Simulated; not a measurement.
Job for the program: R-B3LYP/def2-TZVPPD on SiH4 (SMILES [SiH4]) with ghost functions, monomers drawn apart or pushed together. Files ending in .json are basis or fitting sets from the Basis Set Exchange.

Input:
```yaml
crystal:
  periodic: [false, false, false]
  atoms:
    - {symbol: Si, position_ang: [-0.07705082, -0.07570141, 6.55197839]}
    - {symbol: H, position_ang: [1.15814415, 0.61198423, 6.11432069]}
    - {symbol: H, position_ang: [-0.11044164, -0.12982938, 8.03132162]}
    - {symbol: H, position_ang: [-0.09687483, -1.45281821, 6.01036762]}
    - {symbol: H, position_ang: [-1.25932246, 0.66722685, 6.06158510]}
basis:
  gaussian:
    orbitals: def2-TZVPPD.json
    ghost_atoms:
      - {symbol: N, position_ang: [0.06952920, 0.16398241, -0.00728442]}
      - {symbol: H, position_ang: [-0.74419316, 0.64333838, 0.35970385]}
      - {symbol: H, position_ang: [0.03778779, -0.79277051, 0.32469213]}
      - {symbol: H, position_ang: [0.89048827, 0.60125531, 0.39447269]}
hamiltonian:
  xc: {name: B3LYP}
scf: {lower_state_search: off}
```

The log:

```
WARN dft: RAYON_NUM_THREADS=1 ignored (pool sized by the plan → 1); use --threads N
Functional definition: B3LYP
these checks for a lower state are left out or cut short: stability, starts, cluster_reference, orbital_swaps, neighbouring_geometries, increment
integrals: 0.07 GiB planned
884 factors; their error is unknown
mean field: 0.68 GiB planned
mean field evaluation 1: about -7943.0289 eV, gradient 1.1e1 eV
mean field evaluation 2: about -7943.3806 eV, gradient 5.2e0 eV
mean field evaluation 4: about -7943.4660 eV, gradient 9.9e-2 eV
mean field evaluation 8: about -7943.4741 eV, gradient 9.0e-4 eV
mean field -7943.47412308 eV, -291.9172897432 hartree, gradient 5.5e-6 eV, S^2 0.000000; 0 other end points of the search recorded, 0 dependent functions left out
reference -7943.47433800 eV, -291.9172976413 hartree; 9, 9 occupied and 195, 195 virtual orbitals, 884 factors
Total energy: -7943.47433800 eV, -291.9172976413 hartree
Checks for a lower state left out: stability, starts, cluster_reference, orbital_swaps, neighbouring_geometries, increment
```

Self-consistency was reached.

Cost: roughly 1.0 core-seconds.
